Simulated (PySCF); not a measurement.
# C5H8 (trans-1,3-Pentadiene) at 3 levels

Wanted: a comparison of 3 runs (B3LYP/6-31G*, B2PLYP/def2-SVP, wB97M-V/def2-SVP) of C5H8 (trans-1,3-Pentadiene). The job is set up through a Python script.

The results are computed with PySCF 2.14.0.

1 further run of the same task is left out (set aside as unsound or not needed).

### Step 1. The molecule

C5H8: 13 atoms, total charge 0, spin state singlet. As SMILES, `C=C/C=C/C`. The coordinates come from a GFN2-xTB relaxation. This is one conformer, not always the lowest.

Bond lengths: C1–C2 1.329 Å, C2–C3 1.444 Å, C3–C4 1.333 Å, C4–C5 1.495 Å, C1–H6 1.078 Å, C1–H7 1.076 Å, C2–H8 1.083 Å, C3–H9 1.083 Å, C4–H10 1.082 Å, C5–H11 1.090 Å, C5–H12 1.090 Å, C5–H13 1.086 Å. Some angles: C1–C2–C3 123.8°, C2–C3–C4 123.9°, C3–C4–C5 123.9°, C1–C2–H8 120.1°, C3–C2–H8 116.1°, C2–C1–H6 121.4°, C2–C1–H7 122.2°, C2–C3–H9 116.3°, C4–C3–H9 119.8°, C3–C4–H10 119.4°.

### Step 2. A single-point energy at B3LYP/6-31G(d) (spherical functions) (run 1)

calc.py

```python
from pyscf import gto, dft

mol = gto.M(
    atom='''
C     -0.864650     1.993330    -1.501680
C     -0.432100     1.436070    -0.374990
C     -0.074340     0.042450    -0.253760
C      0.354710    -0.518600     0.876350
C      0.722590    -1.962460     1.002580
H     -0.972590     1.419380    -2.407510
H     -1.124020     3.036110    -1.562190
H     -0.330620     2.033450     0.522440
H     -0.170130    -0.557680    -1.149710
H      0.447540     0.087210     1.767990
H     -0.135340    -2.595830     0.777980
H      1.511480    -2.219690     0.296310
H      1.067460    -2.193730     2.006210
''',
    max_memory=1860,
    spin=0,
    basis='6-31g*',
    verbose=4,
    charge=0,
)

calc0 = dft.RKS(mol, xc='b3lyp')
calc0.conv_tol = 1e-10
calc0.grids.level = 5
calc0.kernel()
if not calc0.converged:
    calc0 = calc0.newton().run(calc0.mo_coeff, calc0.mo_occ)

e_final = calc0.e_tot
print('Final energy', e_final)
```

Command:

```sh
$ OMP_NUM_THREADS=1 python calc.py
```

Log:

```text
PySCF version 2.14.0

[... 81 lines left out ...]
converged SCF energy = -195.303996746699
Final energy -195.30399674669854
```

Wall time 23 s (1 thread of Intel Xeon at 2.70GHz, shared host); peak memory 0.44 GiB.

### Step 3. A single-point energy at B2PLYP/def2-SVP (run 2)

geometry.xyz

```xyz
13

C     -0.864650     1.993330    -1.501680
C     -0.432100     1.436070    -0.374990
C     -0.074340     0.042450    -0.253760
C      0.354710    -0.518600     0.876350
C      0.722590    -1.962460     1.002580
H     -0.972590     1.419380    -2.407510
H     -1.124020     3.036110    -1.562190
H     -0.330620     2.033450     0.522440
H     -0.170130    -0.557680    -1.149710
H      0.447540     0.087210     1.767990
H     -0.135340    -2.595830     0.777980
H      1.511480    -2.219690     0.296310
H      1.067460    -2.193730     2.006210
```

run.py

```python
from pyscf import gto, dft, mp

mol = gto.M(
    atom='geometry.xyz',
    verbose=3,
    max_memory=1860,
    basis='def2-svp',
    spin=0,
)

mf = dft.RKS(mol, xc='0.53*HF + 0.47*B88, 0.73*LYP')
mf.conv_tol = 1e-10
mf.grids.level = 5
mf.kernel()
if not mf.converged:
    mf = mf.newton().run(mf.mo_coeff, mf.mo_occ)

pt = mp.MP2(mf, frozen=5).run()
etot = mf.e_tot + 0.27 * pt.e_corr
print('PT2 part  %.8f' % (0.27 * pt.e_corr))
print(f'total energy: {etot:.8f} hartree')
```

Command:

```sh
$ OMP_NUM_THREADS=1 python run.py
```

Log:

```text
converged SCF energy = -194.704676937399
E(RMP2) = -195.534432613994  E_corr = -0.8297556765945
E(SCS-RMP2) = -195.531657740234  E_corr = -0.826980802834961
PT2 part  -0.22403403
total energy: -194.92871097 hartree
```

It took 33 s on 1 thread of Intel Xeon at 2.70GHz, shared host; peak memory 0.59 GiB.

### Step 4. The energy at wB97M-V/def2-SVP (run 3)

input.py

```python
from pyscf import gto, dft

system = gto.M(
    atom='''
C     -1.633952     3.766848    -2.837764
C     -0.816551     2.713779    -0.708628
C     -0.140482     0.080219    -0.479537
C      0.670305    -0.980012     1.656061
C      1.365497    -3.708512     1.894602
H     -1.837929     2.682239    -4.549535
H     -2.124090     5.737416    -2.952111
H     -0.624781     3.842664     0.987269
H     -0.321499    -1.053862    -2.172637
H      0.845728     0.164803     3.341017
H     -0.255756    -4.905408     1.470169
H      2.856283    -4.194606     0.559945
H      2.017207    -4.145549     3.791187
''',
    max_memory=1860,
    verbose=3,
    unit='bohr',
    basis='def2-svp',
)

calc0 = dft.RKS(system, xc='wb97m-v')
calc0.nlcgrids.level = 1
calc0.conv_tol = 1e-10
calc0.grids.level = 5
calc0.kernel()
if not calc0.converged:
    calc0 = calc0.newton().run(calc0.mo_coeff, calc0.mo_occ)

energy = calc0.e_tot
print(f'total energy: {energy:.8f} hartree')
```

Command:

```sh
$ OMP_NUM_THREADS=1 python input.py
```

Log:

```text
converged SCF energy = -195.046274984237
total energy: -195.04627498 hartree
```

Wall time 3.2 min (1 thread of Intel Xeon at 2.70GHz, shared host); peak memory 0.65 GiB.

### Step 5. The series

```csv
run,level,frozen core orbitals,nlc grid,energy (Eh),dipole moment (D),HOMO energy (eV),LUMO energy (eV),wall time
1,B3LYP/6-31G* (spherical functions),–,–,-195.303997,0.58,-5.88,-0.39,23 s
2,B2PLYP/def2-SVP,5,–,-194.928711,0.59,-7.09,0.95,33 s
3,wB97M-V/def2-SVP,–,1,-195.046275,0.59,-8.46,1.59,3.2 min
```

### Step 6. What came out

| quantity | value |
| --- | --- |
| run 3: total energy | -195.04627 Eh |
| run 3: dipole moment | 0.59 D |
| run 3: HOMO energy | -8.46 eV |
| run 3: LUMO energy | 1.59 eV |
| run 3: HOMO–LUMO gap | 10.05 eV |

In words: The dipole moment (its size) runs from 0.58 D (B3LYP/6-31G*) to 0.59 D (B2PLYP/def2-SVP). The two ends differ in method and basis. A double hybrid's value is that of its SCF part. The HOMO–LUMO gap runs from 5.49 eV (B3LYP/6-31G*) to 10.05 eV (wB97M-V/def2-SVP). Totals of different functionals can't be ranked against each other. All runs together took 4.1 min, the longest 3.2 min.
